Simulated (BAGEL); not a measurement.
# SiH3 (silyl radical): FCI/STO-3G (density fitting with qzvpp-jkfit)

What is the energy change on altering one bond length of SiH3 (silyl radical) at FCI/STO-3G (density fitting with qzvpp-jkfit)? 

The results are computed with BAGEL 1.2.2.

## 1. The system as given

The species is SiH3 (4 atoms), meant as a doublet with charge 0. SMILES: `[SiH3]`. The shape is that of a GFN2-xTB optimisation.

Bond lengths: Si1–H2 1.449 Å, Si1–H3 1.449 Å, Si1–H4 1.448 Å. Angles: H2–Si1–H3 115.4°, H2–Si1–H4 115.4°, H3–Si1–H4 115.3°.

## 2. A single-point energy at FCI/STO-3G (density fitting with qzvpp-jkfit)

input.json

```json
{ "bagel": [

{
  "title": "molecule",
  "basis": "sto-3g",
  "df_basis": "qzvpp-jkfit",
  "angstrom": true,
  "geometry": [
    { "atom": "Si", "xyz": [       0.206560,      -0.018900,      -0.115090 ] },
    { "atom": "H", "xyz": [       0.587110,       0.661780,       1.105640 ] },
    { "atom": "H", "xyz": [      -0.194960,      -1.401590,       0.043390 ] },
    { "atom": "H", "xyz": [      -0.598710,       0.758710,      -1.033940 ] }
  ]
},

{ "title": "hf", "charge": 1 },

{ "title": "fci", "nstate": 1, "ncore": 5, "nspin": 1 }

]}
```

Run with:

```bash
$ BAGEL_NUM_THREADS=1 BAGEL input.json > input.out
```

What it wrote:

```text
* using 1 threads per process

  ===============================================================
  ===============================================================

  *** Geometry ***

  { "atom" : "Si", "xyz" : [      0.390342,     -0.035716,     -0.217489 ] },
  { "atom" : "H", "xyz" : [      1.109477,      1.250583,      2.089357 ] },
  { "atom" : "H", "xyz" : [     -0.368421,     -2.648621,      0.081995 ] },
  { "atom" : "H", "xyz" : [     -1.131398,      1.433754,     -1.953863 ] },

  Number of auxiliary basis functions:      182

  Since a DF basis is specified, we compute 2- and 3-index integrals:
    o Being stored without compression. Storage requirement is 0.000 GB

  Number of basis functions:       12
  Number of electrons      :       17

    * METHOD: MOLECULE                             0.01

  *** RHF ***

  === Nuclear Repulsion ===
    15.9928686370

      * DIIS with orbital gradients will be used.

  === RHF iteration (sto-3g) ===
      0       -287.04495177          0.01978585           0.00
      1       -287.06980980          0.00281580           0.00
      2       -287.07022451          0.00066841           0.00
      3       -287.07025698          0.00006991           0.00
      4       -287.07025726          0.00000339           0.00
      5       -287.07025726          0.00000019           0.00
      6       -287.07025726          0.00000002           0.00
      7       -287.07025726          0.00000000           0.00
    * SCF iteration converged.

    * Permanent dipole moment:
           (   -0.335948,     0.030814,     0.186885) a.u.

    * METHOD: HF                                   0.02

  ---------------------------
        FCI calculation
  ---------------------------

  Performs exactly the same way as Knowles & Handy 1984 CPL

  o alpha-beta strings
      length:            70
  o size of the space
      determinant space:  1225
      spin-adapted space: 784

  o single displacement lists (alpha)
      length:           560
  o single displacement lists (beta)
      length:           525

     guess   0:   closed 111....              open ...1...

  === FCI iteration ===

      0  0      -287.24627282     8.64e-03      0.00
      1  0      -287.31563194     2.90e-03      0.00
      2  0      -287.32157481     7.07e-04      0.00
      3  0      -287.32188948     1.73e-04      0.00
      4  0      -287.32191166     5.12e-05      0.00
      5  0      -287.32191322     1.39e-05      0.00
      6  0      -287.32191334     3.46e-06      0.00
      7  0      -287.32191334     9.01e-07      0.00
      8  0      -287.32191334     1.90e-07      0.00
      9  0      -287.32191334     4.51e-08      0.00
     10  0      -287.32191334     1.18e-08      0.00
     11  0      -287.32191334     2.97e-09      0.00
     12  0      -287.32191334     8.22e-10      0.00
     13  0      -287.32191334     1.97e-10      0.00
     14  0 *    -287.32191334     4.80e-11      0.00

     * ci vector, state   0, <S^2> = 0.7500
       222a...     0.9661593901
       a222...    -0.0883977499
       22aa.b.     0.0740488096
       2a2a..b     0.0740469717
       22.a.2.     0.0557755312
       2.2a..2     0.0556010055
       2.2a2..     0.0528944239
       22.a2..     0.0525862986
       a22ab..    -0.0507934246

    * METHOD: FCI                                  0.00

  ===============================================================
```

Run time: 0.2 s. Hardware: 1 thread of AMD EPYC 9R45 (Zen 5), shared host.

## 3. The distorted shape

job.json

```json
{ "bagel": [

{
  "title": "molecule",
  "basis": "sto-3g",
  "df_basis": "qzvpp-jkfit",
  "angstrom": "true",
  "geometry": [
    { "atom": "Si", "xyz": [       0.327028,       0.395949,      -0.162639 ] },
    { "atom": "H", "xyz": [       0.707578,       1.076629,       1.058091 ] },
    { "atom": "H", "xyz": [      -0.194960,      -1.401590,       0.043390 ] },
    { "atom": "H", "xyz": [      -0.478242,       1.173559,      -1.081489 ] }
  ]
},

{
  "title": "hf",
  "charge": 1
},

{
  "title": "fci",
  "nstate": 1,
  "ncore": 5,
  "nspin": 1
}

]}
```

Run with:

```bash
$ BAGEL_NUM_THREADS=1 BAGEL job.json > job.out
```

What it wrote:

```text
* using 1 threads per process

  ===============================================================
  ===============================================================

  *** Geometry ***

  { "atom" : "Si", "xyz" : [      0.617993,      0.748235,     -0.307343 ] },
  { "atom" : "H", "xyz" : [      1.337129,      2.034534,      1.999502 ] },
  { "atom" : "H", "xyz" : [     -0.368421,     -2.648621,      0.081995 ] },
  { "atom" : "H", "xyz" : [     -0.903746,      2.217705,     -2.043718 ] },

  Number of auxiliary basis functions:      182

  Since a DF basis is specified, we compute 2- and 3-index integrals:
    o Being stored without compression. Storage requirement is 0.000 GB

  Number of basis functions:       12
  Number of electrons      :       17

    * METHOD: MOLECULE                             0.01

  *** RHF ***

  === Nuclear Repulsion ===
    14.7548254796

      * DIIS with orbital gradients will be used.

  === RHF iteration (sto-3g) ===
      0       -286.96224466          0.02639690           0.00
      1       -287.00579954          0.00416698           0.00
      2       -287.00661815          0.00096348           0.00
      3       -287.00668862          0.00008319           0.00
      4       -287.00668906          0.00000598           0.00
      5       -287.00668906          0.00000115           0.00
      6       -287.00668906          0.00000050           0.00
      7       -287.00668906          0.00000005           0.00
      8       -287.00668906          0.00000000           0.00
    * SCF iteration converged.

    * Permanent dipole moment:
           (   -0.248110,     0.211174,     0.146700) a.u.

    * METHOD: HF                                   0.02

  ---------------------------
        FCI calculation
  ---------------------------

  Performs exactly the same way as Knowles & Handy 1984 CPL

  o alpha-beta strings
      length:            70
  o size of the space
      determinant space:  1225
      spin-adapted space: 784

  o single displacement lists (alpha)
      length:           560
  o single displacement lists (beta)
      length:           525

     guess   0:   closed 111....              open ...1...

  === FCI iteration ===

      0  0      -287.17314189     8.97e-03      0.00
      1  0      -287.25761778     3.68e-03      0.00
      2  0      -287.27007354     1.22e-03      0.00
      3  0      -287.27127432     4.09e-04      0.00
      4  0      -287.27145598     1.89e-04      0.00
      5  0      -287.27148743     6.38e-05      0.00
      6  0      -287.27149081     2.24e-05      0.00
      7  0      -287.27149121     8.02e-06      0.00
      8  0      -287.27149126     2.44e-06      0.00
      9  0      -287.27149126     7.52e-07      0.00
     10  0      -287.27149126     2.49e-07      0.00
     11  0      -287.27149126     7.81e-08      0.00
     12  0      -287.27149126     2.98e-08      0.00
     13  0      -287.27149126     9.78e-09      0.00
     14  0      -287.27149126     3.09e-09      0.00
     15  0      -287.27149126     7.97e-10      0.00
     16  0      -287.27149126     2.31e-10      0.00
     17  0 *    -287.27149126     6.79e-11      0.00

     * ci vector, state   0, <S^2> = 0.7500
       222a...    -0.9431732881
       22.a2..    -0.1516311927
       a222...    -0.0961543862
       22a.2..     0.0830114129
       22aab..    -0.0750793293
       22a2...    -0.0738558994
       2a2a..b    -0.0668776959
       22.2a..    -0.0646702603
       222.a..     0.0639657735
       22baa..     0.0619397188
       2.2a.2.    -0.0547192958
       2.2a..2    -0.0539212452
       22aa.b.     0.0532513995

    * METHOD: FCI                                  0.00

  ===============================================================
```

It took 0.2 s on 1 thread of AMD EPYC 9R45 (Zen 5), shared host.

## 4. Summary of results

At FCI/STO-3G (density fitting with qzvpp-jkfit), 5 core orbitals frozen:

| quantity | value |
| --- | --- |
| first shape: total energy | -287.32191 Eh |
| distorted shape: total energy | -287.27149 Eh |
| energy change with the Si1–H3 bond stretched from 1.449 to 1.883 Å | 1.372 eV |

**Reading.** With the Si1–H3 bond stretched from 1.449 to 1.883 Å the energy rises by 1.37 eV (32 kcal/mol). The first shape isn't relaxed at this level, so the change isn't measured from a minimum. The minimal basis adds a large error of its own.
